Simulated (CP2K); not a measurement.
# CH8Si2 (SMILES [SiH3]C[SiH3]): PBE0/TZV2P-MOLOPT-PBE0-GTH (core potential)

Aim: the energy change on altering one bond length of CH8Si2 at PBE0/TZV2P-MOLOPT-PBE0-GTH (core potential), from 2 runs. 

The results are computed with CP2K 2026.2.

7 further runs of the same task are left out: 2 that didn't finish, 5 set aside as unsound or not needed.

**1. The structure to begin with**

The species is CH8Si2 (11 atoms), meant as a singlet with charge 0. As SMILES, `[SiH3]C[SiH3]`. The coordinates come from a PBE0-D4/def2-TZVP relaxation.

Bond lengths: Si1–C2 1.872 Å, C2–Si3 1.872 Å, Si1–H4 1.488 Å, Si1–H5 1.487 Å, Si1–H6 1.487 Å, C2–H7 1.095 Å, C2–H8 1.095 Å, Si3–H9 1.487 Å, Si3–H10 1.487 Å, Si3–H11 1.488 Å. Some angles: Si1–C2–Si3 114.4°, Si1–C2–H7 108.8°, Si1–C2–H8 108.8°, Si3–C2–H7 108.8°, Si3–C2–H8 108.8°, C2–Si1–H4 111.1°, C2–Si1–H5 110.2°, C2–Si1–H6 110.2°, C2–Si3–H9 110.2°, C2–Si3–H10 110.2°.

**2. The energy at PBE0/TZV2P-MOLOPT-PBE0-GTH (core potential)**

Input file qs.inp:

```
&GLOBAL
    PROJECT_NAME qs
    RUN_TYPE ENERGY
    PRINT_LEVEL MEDIUM
&END GLOBAL

&FORCE_EVAL
    METHOD Quickstep
    &DFT
        BASIS_SET_FILE_NAME BASIS_MOLOPT_UZH
        BASIS_SET_FILE_NAME BASIS_ADMM_UZH
        POTENTIAL_FILE_NAME POTENTIAL_UZH
        CHARGE 0
        MULTIPLICITY 1
        &QS
            METHOD GPW
            EPS_DEFAULT 1.0E-10
        &END QS
        # real-space grids
        &MGRID
            CUTOFF 400
            REL_CUTOFF 50
            NGRIDS 4
        &END MGRID
        &POISSON
            PERIODIC NONE
            POISSON_SOLVER MULTIPOLE
        &END POISSON
        &SCF
            SCF_GUESS ATOMIC
            EPS_SCF 1.0E-06
            MAX_SCF 80
            ADDED_MOS 3
            &DIAGONALIZATION
                ALGORITHM STANDARD
            &END DIAGONALIZATION
            &MIXING
                METHOD DIRECT_P_MIXING
                ALPHA 0.4
            &END MIXING
        &END SCF
        &XC
            &XC_FUNCTIONAL
                &PBE
                    SCALE_X 0.75
                    SCALE_C 1.0
                &END PBE
            &END XC_FUNCTIONAL
            &HF
                FRACTION 0.25
                &SCREENING
                    EPS_SCHWARZ 1.0E-09
                    SCREEN_ON_INITIAL_P F
                &END SCREENING
                &INTERACTION_POTENTIAL
                    POTENTIAL_TYPE COULOMB
                &END INTERACTION_POTENTIAL
                &MEMORY
                    MAX_MEMORY 1050
                &END MEMORY
            &END HF
        &END XC
        &AUXILIARY_DENSITY_MATRIX_METHOD
            ADMM_TYPE ADMMS
            EXCH_CORRECTION_FUNC PBEX
        &END AUXILIARY_DENSITY_MATRIX_METHOD
        &PRINT
            &MOMENTS
                PERIODIC F
                REFERENCE COM
                MAX_MOMENT 1
            &END MOMENTS
            &MO ON
                ENERGIES T
                OCCUPATION_NUMBERS T
                NDIGITS 6
                &EACH
                    QS_SCF 0
                &END EACH
                ADD_LAST NUMERIC
            &END MO
            &HIRSHFELD OFF
            &END HIRSHFELD
        &END PRINT
    &END DFT
    # atoms, cell and kinds
    &SUBSYS
        &CELL
            ABC [angstrom] 11.7 11.1 10.4
            PERIODIC NONE
        &END CELL
        &COORD
            SCALED T
            Si   0.40751197   0.58963514   0.43837452
            C    0.48209658   0.44043153   0.43636202
            Si   0.62068803   0.43764775   0.52628317
            H    0.29838205   0.58441712   0.36512163
            H    0.48148376   0.68370721   0.37963413
            H    0.38145983   0.62585946   0.57292067
            H    0.42502308   0.37230721   0.47735433
            H    0.49807094   0.41454054   0.33634471
            H    0.60149744   0.46899640   0.66365529
            H    0.70161795   0.52675225   0.47039952
            H    0.67443846   0.31629279   0.52021298
        &END COORD
        &KIND Si
            BASIS_SET ORB TZV2P-MOLOPT-PBE0-GTH-q4
            BASIS_SET AUX_FIT admm-tzp-q4
            POTENTIAL GTH-PBE0-q4
        &END KIND
        &KIND C
            BASIS_SET ORB TZV2P-MOLOPT-PBE0-GTH-q4
            BASIS_SET AUX_FIT admm-tzp-q4
            POTENTIAL GTH-PBE0-q4
        &END KIND
        &KIND H
            BASIS_SET ORB TZV2P-MOLOPT-PBE0-GTH-q1
            BASIS_SET AUX_FIT admm-tzp-q1
            POTENTIAL GTH-PBE0-q1
        &END KIND
    &END SUBSYS
&END FORCE_EVAL
```

Launch:

```sh
$ OMP_NUM_THREADS=1 cp2k.psmp -i qs.inp -o qs.out
```

What it wrote (excerpt; [...] marks lines left out):

```text
CP2K| version string:                                       CP2K version 2026.2
[...]
 GLOBAL| Method name                                                        CP2K
[...]
 GLOBAL| Run type                                                         ENERGY
[...]
 DFT| Spin restricted Kohn-Sham (RKS) calculation                            RKS
 DFT| Multiplicity                                                             1
[...]
 DFT| Charge                                                                   0
[...]
 FUNCTIONAL| PBE:
 QS| Method:                                                                 GPW
[...]
 QS| Density cutoff [a.u.]:                                                200.0
[...]
 QS| Relative density cutoff [a.u.]:                                        25.0
[...]
                             - Atoms:                                         11
[...]
                             - Spherical basis functions:                    199
[...]
 Number of electrons:                                                         20
[...]
     1 P_Mix/Diag. 0.40E+00    3.9     3.17827160       -15.8390816578 -1.58E+01
[...]
    15 DIIS/Diag.  0.44E-06    3.0     0.00000036       -18.2955395266 -2.90E-11
  *** SCF run converged in    15 steps ***
[...]
  Overlap energy of the core charge distribution:               0.00000069428391
  Self energy of the core charge distribution:                -44.76531174399987
  Core Hamiltonian energy:                                     12.46172673976228
  Hartree energy:                                              21.00825515620661
  Exchange-correlation energy:                                 -5.38744583720585
  Hartree-Fock Exchange energy:                                -1.61276453569560
  Total energy:                                               -18.29553952664851
[...]
                     Mulliken Population Analysis
 #  Atom  Element  Kind  Atomic population                           Net charge
       1     Si       1          3.642169                              0.357831
       2     C        2          4.447228                             -0.447228
       3     Si       1          3.642249                              0.357751
       4     H        3          1.068025                             -0.068025
       5     H        3          1.073935                             -0.073935
       6     H        3          1.073836                             -0.073836
       7     H        3          0.918407                              0.081593
       8     H        3          0.918523                              0.081477
       9     H        3          1.073819                             -0.073819
      10     H        3          1.073916                             -0.073916
      11     H        3          1.067893                             -0.067893
 # Total charge                             20.000000                  0.000000
[...]
  Dipole moment [Debye]
    X= -0.3277604E+00 Y= -0.7137232E+00 Z= -0.4145791E+00  Total=      0.8880899
 ENERGY| Total FORCE_EVAL ( QS ) energy [hartree]            -18.295539526648511
[...]
```

It took 49 s on 1 thread of Arm Neoverse V2, shared host; peak memory 1.2 GiB.

**3. The distorted shape**

Input file molecule.xyz:

```xyz
11

Si    -0.793215     0.552222    -2.023762
C      0.079425    -1.103938    -2.044692
Si     1.700945    -1.134838    -1.109512
H     -2.070035     0.494302    -2.785592
H      0.072255     1.596422    -2.634662
H     -1.463790     1.436810     1.054620
H     -0.588335    -1.860118    -1.618372
H      0.266325    -1.391328    -3.084872
H      1.476415    -0.786868     0.319158
H      2.647825    -0.145778    -1.690702
H      2.329825    -2.481878    -1.172642
```

Input file gas.inp:

```
&FORCE_EVAL
   METHOD QS
   &DFT
      BASIS_SET_FILE_NAME BASIS_MOLOPT_UZH
      BASIS_SET_FILE_NAME BASIS_ADMM_UZH
      POTENTIAL_FILE_NAME POTENTIAL_UZH
      CHARGE 0
      MULTIPLICITY 1
      &QS
         METHOD GPW
         EPS_DEFAULT 1.0E-10
      &END QS
      &MGRID
         CUTOFF 400
         REL_CUTOFF 50
         NGRIDS 4
      &END MGRID
      ! no periodic images
      &POISSON
         PERIODIC NONE
         POISSON_SOLVER MULTIPOLE
      &END POISSON
      ! SCF settings
      &SCF
         SCF_GUESS ATOMIC
         EPS_SCF 1.0E-06
         MAX_SCF 80
         ADDED_MOS 5
         &DIAGONALIZATION
            ALGORITHM STANDARD
         &END DIAGONALIZATION
         &MIXING
            METHOD DIRECT_P_MIXING
            ALPHA 0.4
         &END MIXING
      &END SCF
      &XC
         &XC_FUNCTIONAL
            &PBE
               SCALE_X 0.75
               SCALE_C 1.0
            &END PBE
         &END XC_FUNCTIONAL
         &HF
            FRACTION 0.25
            &SCREENING
               EPS_SCHWARZ 1.0E-09
               SCREEN_ON_INITIAL_P F
            &END SCREENING
            &INTERACTION_POTENTIAL
               POTENTIAL_TYPE COULOMB
            &END INTERACTION_POTENTIAL
            &MEMORY
               MAX_MEMORY 1050
            &END MEMORY
         &END HF
      &END XC
      &AUXILIARY_DENSITY_MATRIX_METHOD
         ADMM_TYPE ADMMS
         EXCH_CORRECTION_FUNC PBEX
      &END AUXILIARY_DENSITY_MATRIX_METHOD
      &PRINT
         &MOMENTS
            PERIODIC F
            REFERENCE COM
            MAX_MOMENT 1
         &END MOMENTS
         &MO ON
            ENERGIES T
            OCCUPATION_NUMBERS T
            NDIGITS 6
            &EACH
               QS_SCF 0
            &END EACH
            ADD_LAST NUMERIC
         &END MO
         &HIRSHFELD OFF
         &END HIRSHFELD
      &END PRINT
   &END DFT
   ! atoms, cell and kinds
   &SUBSYS
      &CELL
         ABC [angstrom] 11.7 11.1 11.1
         PERIODIC NONE
      &END CELL
      &TOPOLOGY
         COORD_FILE_NAME molecule.xyz
         COORD_FILE_FORMAT XYZ
         &CENTER_COORDINATES
         &END CENTER_COORDINATES
      &END TOPOLOGY
      &KIND Si
         BASIS_SET ORB TZV2P-MOLOPT-PBE0-GTH-q4
         BASIS_SET AUX_FIT admm-tzp-q4
         POTENTIAL GTH-PBE0-q4
      &END KIND
      &KIND C
         BASIS_SET ORB TZV2P-MOLOPT-PBE0-GTH-q4
         BASIS_SET AUX_FIT admm-tzp-q4
         POTENTIAL GTH-PBE0-q4
      &END KIND
      &KIND H
         BASIS_SET ORB TZV2P-MOLOPT-PBE0-GTH-q1
         BASIS_SET AUX_FIT admm-tzp-q1
         POTENTIAL GTH-PBE0-q1
      &END KIND
   &END SUBSYS
&END FORCE_EVAL
&GLOBAL
   PROJECT_NAME gas
   RUN_TYPE ENERGY
   PRINT_LEVEL MEDIUM
&END GLOBAL
```

Launch:

```sh
$ OMP_NUM_THREADS=1 cp2k.psmp gas.inp > gas.out
```

What it wrote (excerpt; [...] marks lines left out):

```text
CP2K| version string:                                       CP2K version 2026.2
[...]
 GLOBAL| Method name                                                        CP2K
[...]
 GLOBAL| Run type                                                         ENERGY
[...]
 GENERATE| WARNING:: No connections detected for Hydrogen - Atom Nr:         6 !
 GENERATE|  Preliminary Number of Bonds generated:                             0
 GENERATE|  Achieved consistency in connectivity generation.
[...]
 DFT| Spin restricted Kohn-Sham (RKS) calculation                            RKS
 DFT| Multiplicity                                                             1
[...]
 DFT| Charge                                                                   0
[...]
 FUNCTIONAL| PBE:
 QS| Method:                                                                 GPW
[...]
 QS| Density cutoff [a.u.]:                                                200.0
[...]
 QS| Relative density cutoff [a.u.]:                                        25.0
[...]
                             - Atoms:                                         11
[...]
                             - Spherical basis functions:                    199
[...]
 Number of electrons:                                                         20
[...]
     1 P_Mix/Diag. 0.40E+00    4.3     3.27951156       -15.9008874720 -1.59E+01
[...]
    17 DIIS/Diag.  0.72E-06    3.3     0.00000074       -18.1275205599 -9.38E-12
  *** SCF run converged in    17 steps ***
[...]
  Overlap energy of the core charge distribution:               0.00000068146646
  Self energy of the core charge distribution:                -44.76531174399987
  Core Hamiltonian energy:                                     12.19856586184678
  Hartree energy:                                              21.25719178458853
  Exchange-correlation energy:                                 -5.25917560858196
  Hartree-Fock Exchange energy:                                -1.55879153518521
  Total energy:                                               -18.12752055986526
[...]
  Dipole moment [Debye]
    X=  0.5041972E+00 Y= -0.1717952E+01 Z= -0.2790689E+01  Total=      3.3156473
 ENERGY| Total FORCE_EVAL ( QS ) energy [hartree]            -18.127520559865260
[...]
```

Run time: 61 s. Hardware: 1 thread of Arm Neoverse V2, shared host; peak memory 1.2 GiB.

**4. Outcome**

Level: PBE0/TZV2P-MOLOPT-PBE0-GTH (core potential).

| quantity | value |
| --- | --- |
| first shape: total energy | -18.29554 Eh |
| first shape: dipole moment | 0.89 D |
| first shape: HOMO energy | -8.78 eV |
| first shape: LUMO energy | 0.43 eV |
| first shape: HOMO–LUMO gap | 9.21 eV |
| distorted shape: total energy | -18.12752 Eh |
| distorted shape: dipole moment | 3.32 D |
| distorted shape: HOMO energy | -6.30 eV |
| distorted shape: LUMO energy | -3.44 eV |
| distorted shape: HOMO–LUMO gap | 2.86 eV |
| energy change with the Si1–H6 bond stretched from 1.487 to 3.272 Å | 4.572 eV |

**Reading.** One bond (distorted shape) is far stretched, which a spin-restricted single reference describes badly; a broken-symmetry solution may lie lower. With the Si1–H6 bond stretched from 1.487 to 3.272 Å the energy rises by 4.57 eV (441 kJ/mol). A restricted reference can't describe the breaking bond well at this length.
